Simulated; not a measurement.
in.yaml

```yaml
crystal:
  periodic: [false, false, false]
  atoms:
    - {symbol: Si, position_ang: [0.000000, -0.060692, 0.016793]}
    - {symbol: H, position_ang: [0.000000, 0.994190, -1.763090]}
    - {symbol: H, position_ang: [0.000000, 0.696960, 1.295167]}
basis:
  gaussian: {orbitals: "6-31G*", point_charges: [{charge: -1.00, position_ang: [4.432, -0.009, 0.559]}]}
magnetization: {spin_polarized: false, initial_magnetization: 2}
correlation: {method: fic_mrcisd_q_relaxed, electrons: valence, active_space: {window: {electrons: 2, orbitals: 3}, states: [{multiplicity: 3, weights: [0.5, 1, 1]}]}}
```

```sh
$ dft run in.yaml --threads 1 --pin off --events-out ev --progress --plain --max-ram 2393MiB
```

Log:

```
382 factors; integrals over basis functions are off by at most 8.8e-8 eV
mean field evaluation 1: about -7888.8108 eV, gradient 6.6e0 eV
mean field evaluation 2: about -7888.8123 eV, gradient 6.6e0 eV
mean field evaluation 4: about -7889.4022 eV, gradient 1.0e0 eV
mean field evaluation 8: about -7889.4344 eV, gradient 2.2e-3 eV
mean field -7889.43441022 eV, -289.9313669249 hartree, gradient 6.3e-6 eV, S^2 2.000000; 0 other end points of the search recorded, 0 dependent functions left out
reference -7889.43441022 eV, -289.9313669249 hartree; 9, 7 occupied and 14, 16 virtual orbitals, 382 factors
state -7889.07711038 eV, -289.9182363979 hartree
state -7887.12382365 eV, -289.8464544344 hartree
state -7883.98853172 eV, -289.7312345813 hartree
contracted CI cycle   1: correlation 0.00000000 eV, 0.0000000000 hartree, residual 9.84e0 eV
contracted CI cycle   2: correlation -2.38424482 eV, -0.0876193810 hartree, residual 2.23e0 eV
contracted CI cycle   3: correlation -2.55839733 eV, -0.0940193678 hartree, residual 9.10e-1 eV
contracted CI cycle   4: correlation -2.58808312 eV, -0.0951103004 hartree, residual 3.40e-1 eV
contracted CI cycle   5: correlation -2.59323047 eV, -0.0952994618 hartree, residual 1.58e-1 eV
contracted CI cycle   6: correlation -2.59419065 eV, -0.0953347481 hartree, residual 6.97e-2 eV
...
contracted CI cycle 291: correlation -4.04185691 eV, -0.1485355017 hartree, residual 4.27e-1 eV
contracted CI cycle 292: correlation 2.62850253 eV, 0.0965956864 hartree, residual 1.26e1 eV
contracted CI cycle 293: correlation -4.04185691 eV, -0.1485355017 hartree, residual 4.27e-1 eV
contracted CI cycle 294: correlation 2.62850253 eV, 0.0965956864 hartree, residual 1.26e1 eV
contracted CI cycle 295: correlation -4.04185691 eV, -0.1485355017 hartree, residual 4.27e-1 eV
contracted CI cycle 296: correlation 2.62850253 eV, 0.0965956864 hartree, residual 1.26e1 eV
contracted CI cycle 297: correlation -4.04185691 eV, -0.1485355017 hartree, residual 4.27e-1 eV
contracted CI cycle 298: correlation 2.62850253 eV, 0.0965956864 hartree, residual 1.26e1 eV
contracted CI cycle 299: correlation -4.04185691 eV, -0.1485355017 hartree, residual 4.27e-1 eV
contracted CI cycle 300: correlation 2.62850253 eV, 0.0965956864 hartree, residual 1.26e1 eV
state -7883.98853172 eV, -289.7312345813 hartree; corrected -7878.68216188 eV, -289.5362290867 hartree
WARN: the results are in doubt because the state at -7883.98853172 eV, -289.7312345813 hartree has the weight 0.48 in contracted CI; more orbitals belong in the active space
WARN: the results are in doubt because the states' residual is 1.3e1 eV, above 1.2e-3 eV
Total energy: -7885.85988079 eV, -289.8000053914 hartree
In doubt: the state at -7883.98853172 eV, -289.7312345813 hartree has the weight 0.48 in contracted CI; more orbitals belong in the active space
In doubt: the states' residual is 1.3e1 eV, above 1.2e-3 eV
```

The run gave no result to rely on (not converged).

Ran on 1 thread of Arm Neoverse V2, shared host: 1.5 s wall, 0.21 GiB peak host memory.
